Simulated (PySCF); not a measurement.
C$_{2}$H$_{6}$S, charge -1, doublet, at the geometry of the source list (a state made from the parent by changing its charge; the spin is typed, not shown lowest) (a gas-phase anion, which may not be bound at this level); CASSCF(3,4)/6-31G* (PySCF).

Input for PySCF:
```python
from pyscf import gto, scf, mcscf
import numpy

mol = gto.Mole()
mol.atom = '''
    C     1.29300000    0.41710000    0.22150000
    S     0.02680000    0.52700000   -1.07460000
    C    -1.29150000   -0.40520000   -0.24540000
    H     1.53740000   -0.62620000    0.40090000
    H     2.16600000    0.94740000   -0.14280000
    H     0.92390000    0.88610000    1.12960000
    H    -0.95150000   -1.41780000   -0.04640000
    H    -2.13930000   -0.42450000   -0.92220000
    H    -1.56480000    0.09620000    0.67950000
'''
mol.basis = '6-31g*'
mol.charge = -1
mol.spin = 1
mol.verbose = 4
mol.build()

mf = scf.ROHF(mol)
mf.kernel()
mc = mcscf.CASSCF(mf, 4, 3)
mc.kernel()
occ = numpy.linalg.eigvalsh(mc.fcisolver.make_rdm1(mc.ci, mc.ncas, mc.nelecas))[::-1]
ss = mc.fcisolver.spin_square(mc.ci, mc.ncas, mc.nelecas)[0]
print('natural occupations', occ.round(4), ' <S^2>', round(ss, 4))
```

Task: What does PySCF print? Leave out banner, timings and long lists.

Result: 
```
PySCF version 2.14.0

[INPUT] verbose = 4
[INPUT] num. atoms = 9
[INPUT] num. electrons = 35
[INPUT] charge = -1
[INPUT] spin (= nelec alpha-beta = 2S) = 1
[INPUT] symmetry False subgroup None
[INPUT] Mole.unit = angstrom
[INPUT] Symbol           X                Y                Z      unit          X                Y                Z       unit  Magmom
[...]
nuclear repulsion = 110.892158845941
number of shells = 32
number of NR pGTOs = 129
number of NR cGTOs = 58
basis = 6-31g*
ecp = {}

******** <class 'pyscf.scf.rohf.ROHF'> ********
method = ROHF
initial guess = minao
damping factor = 0
level_shift factor = 0
DIIS = <class 'pyscf.scf.diis.CDIIS'>
diis_start_cycle = 1
diis_space = 8
diis_damp = 0
SCF conv_tol = 1e-09
SCF conv_tol_grad = None
SCF max_cycles = 50
direct_scf = True
direct_scf_tol = 1e-13
num. doubly occ = 17  num. singly occ = 1
Set gradient conv threshold to 3.16228e-05
init E= -476.912395879741
[...]
cycle= 1 E= -476.502797865959  delta_E= 0.41  |g|= 0.364  |ddm|= 4.16
[...]
cycle= 2 E= -476.550706723667  delta_E= -0.0479  |g|= 0.161  |ddm|=  1.5
[...]
cycle= 3 E= -476.561133613694  delta_E= -0.0104  |g|= 0.0379  |ddm|= 0.98
[...]
cycle= 4 E= -476.56222823179  delta_E= -0.00109  |g|= 0.00832  |ddm|= 0.253
[...]
cycle= 5 E= -476.562300622981  delta_E= -7.24e-05  |g|= 0.00284  |ddm|= 0.0723
[...]
cycle= 6 E= -476.562310540287  delta_E= -9.92e-06  |g|= 0.00104  |ddm|= 0.0368
[...]
cycle= 7 E= -476.56231127892  delta_E= -7.39e-07  |g|= 0.00021  |ddm|= 0.00809
[...]
cycle= 8 E= -476.562311318688  delta_E= -3.98e-08  |g|= 5.31e-05  |ddm|= 0.002
[...]
cycle= 9 E= -476.562311321101  delta_E= -2.41e-09  |g|= 1.13e-05  |ddm|= 0.000469
[...]
cycle= 10 E= -476.562311321232  delta_E= -1.31e-10  |g|= 2.41e-06  |ddm|= 0.000132
[...]
Extra cycle  E= -476.56231132124  delta_E= -8.41e-12  |g|= 1.32e-06  |ddm|= 2.81e-05
converged SCF energy = -476.56231132124

******** <class 'pyscf.mcscf.mc1step.CASSCF'> ********
CAS (2e+1e, 4o), ncore = 16, nvir = 38
max_cycle_macro = 50
max_cycle_micro = 4
conv_tol = 1e-07
conv_tol_grad = None
orbital rotation max_stepsize = 0.02
orbital rotation threshold for CI restart = 0.01
augmented hessian ah_max_cycle = 30
augmented hessian ah_conv_tol = 1e-12
augmented hessian ah_linear dependence = 1e-14
augmented hessian ah_level shift = 1e-08
augmented hessian ah_start_tol = 2.5
augmented hessian ah_start_cycle = 3
augmented hessian ah_grad_trust_region = 3
kf_trust_region = 3
kf_interval = 4
ci_response_space = 4
ci_grad_trust_region = 3
with_dep4 0
natorb = False
canonicalization = True
sorting_mo_energy = False
ao2mo_level = 2
internal_rotation = False
******** <class 'pyscf.fci.direct_spin1.FCISolver'> ********
max. cycles = 50
conv_tol = 1e-08
davidson only = False
linear dependence = 1e-12
level shift = 0.001
max iter space = 12
nroots = 1
pspace_size = 400
spin = None
CASCI E = -476.562610512842  S^2 = 0.7500000
Set conv_tol_grad to 0.000316228
macro iter   1 ( 21 JK    4 micro), CASSCF E = -476.567952317262  dE = -5.34180442e-03  S^2 = 0.7500000
               |grad[o]|=0.00169  |grad[c]|=0.0153  |ddm|=0.0118  |maxRot[o]|=0.274
macro iter   2 ( 21 JK    4 micro), CASSCF E = -476.570367996118  dE = -2.41567886e-03  S^2 = 0.7500000
               |grad[o]|=0.00977  |grad[c]|=0.00616  |ddm|=0.00329  |maxRot[o]|=0.203
macro iter   3 ( 21 JK    4 micro), CASSCF E = -476.570604992048  dE = -2.36995930e-04  S^2 = 0.7500000
               |grad[o]|=0.00205  |grad[c]|=0.00272  |ddm|=0.00339  |maxRot[o]|=0.176
macro iter   4 ( 21 JK    4 micro), CASSCF E = -476.571624891107  dE = -1.01989906e-03  S^2 = 0.7500000
               |grad[o]|=0.00191  |grad[c]|=0.0091  |ddm|=0.0118  |maxRot[o]|= 0.21
macro iter   5 ( 21 JK    4 micro), CASSCF E = -476.574506967120  dE = -2.88207601e-03  S^2 = 0.7500000
               |grad[o]|=0.00281  |grad[c]|=0.00894  |ddm|=0.00916  |maxRot[o]|=  0.3
macro iter   6 ( 21 JK    4 micro), CASSCF E = -476.575685214318  dE = -1.17824720e-03  S^2 = 0.7500000
[...]
macro iter   8 ( 21 JK    4 micro), CASSCF E = -476.575749838505  dE = -1.60737860e-05  S^2 = 0.7500000
               |grad[o]|=0.00404  |grad[c]|=0.00808  |ddm|=0.00441  |maxRot[o]|=0.0268
macro iter   9 ( 21 JK    4 micro), CASSCF E = -476.575762161840  dE = -1.23233342e-05  S^2 = 0.7500000
               |grad[o]|=0.00354  |grad[c]|=0.0082  |ddm|=0.00441  |maxRot[o]|=0.0122
macro iter  10 ( 21 JK    4 micro), CASSCF E = -476.575770939885  dE = -8.77804575e-06  S^2 = 0.7500000
               |grad[o]|=0.0035  |grad[c]|=0.00814  |ddm|=0.00426  |maxRot[o]|=0.00628
macro iter  11 ( 21 JK    4 micro), CASSCF E = -476.575777255906  dE = -6.31602080e-06  S^2 = 0.7500000
               |grad[o]|=0.00344  |grad[c]|=0.00811  |ddm|=0.0042  |maxRot[o]|=0.0032
macro iter  12 ( 21 JK    4 micro), CASSCF E = -476.575782017008  dE = -4.76110159e-06  S^2 = 0.7500000
               |grad[o]|=0.0034  |grad[c]|=0.00809  |ddm|=0.00416  |maxRot[o]|=0.00176
macro iter  13 ( 21 JK    4 micro), CASSCF E = -476.575785803068  dE = -3.78606035e-06  S^2 = 0.7500000
               |grad[o]|=0.00337  |grad[c]|=0.00808  |ddm|=0.00414  |maxRot[o]|=0.00102
macro iter  14 ( 21 JK    4 micro), CASSCF E = -476.575789330091  dE = -3.52702330e-06  S^2 = 0.7500000
               |grad[o]|=0.00335  |grad[c]|=0.00809  |ddm|=0.00413  |maxRot[o]|=0.000877
macro iter  15 ( 21 JK    4 micro), CASSCF E = -476.575792577256  dE = -3.24716461e-06  S^2 = 0.7500000
               |grad[o]|=0.00333  |grad[c]|=0.00809  |ddm|=0.00412  |maxRot[o]|=0.000839
macro iter  16 ( 21 JK    4 micro), CASSCF E = -476.575795221929  dE = -2.64467292e-06  S^2 = 0.7500000
               |grad[o]|=0.00331  |grad[c]|=0.00809  |ddm|=0.0041  |maxRot[o]|=0.000665
macro iter  17 ( 21 JK    4 micro), CASSCF E = -476.575797377309  dE = -2.15538051e-06  S^2 = 0.7500000
               |grad[o]|=0.00329  |grad[c]|=0.00808  |ddm|=0.00409  |maxRot[o]|=0.000544
macro iter  18 ( 21 JK    4 micro), CASSCF E = -476.575799134163  dE = -1.75685329e-06  S^2 = 0.7500000
               |grad[o]|=0.00328  |grad[c]|=0.00807  |ddm|=0.00408  |maxRot[o]|=0.000446
macro iter  19 ( 17 JK    4 micro), CASSCF E = -476.575806105947  dE = -6.97178410e-06  S^2 = 0.7500000
               |grad[o]|=0.00327  |grad[c]|=0.00527  |ddm|=0.00203  |maxRot[o]|=0.00306
macro iter  20 ( 17 JK    4 micro), CASSCF E = -476.575806220816  dE = -1.14868783e-07  S^2 = 0.7500000
               |grad[o]|=0.00324  |grad[c]|=0.0051  |ddm|=0.00203  |maxRot[o]|=0.000213
macro iter  21 ( 19 JK    4 micro), CASSCF E = -476.575807937996  dE = -1.71718034e-06  S^2 = 0.7500000
               |grad[o]|=0.0032  |grad[c]|=0.0051  |ddm|=0.00202  |maxRot[o]|=0.000457
macro iter  22 ( 17 JK    4 micro), CASSCF E = -476.575807075031  dE =  8.62964725e-07  S^2 = 0.7500000
               |grad[o]|=0.00318  |grad[c]|=0.00509  |ddm|=0.002  |maxRot[o]|=0.000558
macro iter  23 ( 19 JK    4 micro), CASSCF E = -476.575966316014  dE = -1.59240982e-04  S^2 = 0.7500000
               |grad[o]|=0.00321  |grad[c]|=0.00139  |ddm|=0.000555  |maxRot[o]|=0.0601
macro iter  24 ( 13 JK    4 micro), CASSCF E = -476.575987206247  dE = -2.08902337e-05  S^2 = 0.7500000
               |grad[o]|=0.00145  |grad[c]|=0.0008  |ddm|=0.00102  |maxRot[o]|=0.0264
macro iter  25 (  7 JK    2 micro), CASSCF E = -476.575989347224  dE = -2.14097713e-06  S^2 = 0.7500000
               |grad[o]|=0.000638  |grad[c]|=0.0001  |ddm|=0.000208  |maxRot[o]|=0.00715
macro iter  26 (  5 JK    1 micro), CASSCF E = -476.575989386950  dE = -3.97253643e-08  S^2 = 0.7500000
               |grad[o]|=6.65e-05  |grad[c]|=9.18e-05  |ddm|=4.55e-05  |maxRot[o]|=0.00108
1-step CASSCF converged in  26 macro (492 JK  99 micro) steps
CASSCF canonicalization
Density matrix diagonal elements [1.98334179 0.99942106 0.00601866 0.01121849]
CASSCF energy = -476.575989386950
CASCI E = -476.575989386950  E(CI) = -1.45647154866367  S^2 = 0.7500000
natural occupations [1.9833 0.9994 0.0122 0.005 ]  <S^2> 0.75
```
